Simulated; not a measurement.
We consider cubic perovskite CsSnBr₃, described by r²SCAN+SOC (PAW).

Settings: plane-wave cutoff 560 eV, 6×6×6 k mesh, Fermi–Dirac smearing 0.01 eV, PAW data made under PBE.

Computed at the level's own relaxed cell.

**Question.** Predict the pressure derivative B′ of the bulk modulus, equilibrium lattice constant a and volume per atom.

**Answer.** 
pressure derivative B′ of the bulk modulus: 4.0
equilibrium lattice constant a: 5.828 Å
volume per atom: 39.60 Å³/atom

Note: the relaxation could not lower the start's symmetry, so the cell can be a saddle point above a distorted one.

Computed values are for the static lattice.

The result took about 40 core-minutes (a rough figure).
